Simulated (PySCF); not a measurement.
Gas-phase reaction: 2 (CH₃)₂SiF₂ → 2 SiH₂F₂ + C₄H₈ (isobutene)

Computed with PySCF (xtb for GFN2) and rigid-rotor harmonic-oscillator thermochemistry at 1 bar. † marks an energy on the PBE0/def2-TZVP geometry and frequencies; other levels use their own. MP2 and CCSD(T) freeze the core. 6-31G* has spherical d functions here. All species are closed-shell singlets. MP2 isn't extrapolated to the basis-set limit. CCSD(T) isn't extrapolated to the basis-set limit.

| level | ΔH°(298 K), kJ |
|---|---|
| BLYP/def2-TZVP† | ? |
| CCSD(T)/def2-SVP† | ? |
| GFN2-xTB | -50 |
| HF/6-31G* | 264 |
| HF/def2-TZVP† | 246 |
| MP2/def2-TZVPP† | 290 |
| PBE0/def2-QZVP† | ? |
| PBE0/def2-SVP† | 305 |
| r2SCAN/def2-TZVP† | ? |
| ωB97M-V/def2-TZVP† | 301 |
| ωB97X-V/def2-TZVP† | 297 |

Q: What belongs in the gaps?

A: 
- BLYP/def2-TZVP†, ΔH°(298 K), kJ: 248
- CCSD(T)/def2-SVP†, ΔH°(298 K), kJ: 250
- PBE0/def2-QZVP†, ΔH°(298 K), kJ: 301
- r2SCAN/def2-TZVP†, ΔH°(298 K), kJ: 307
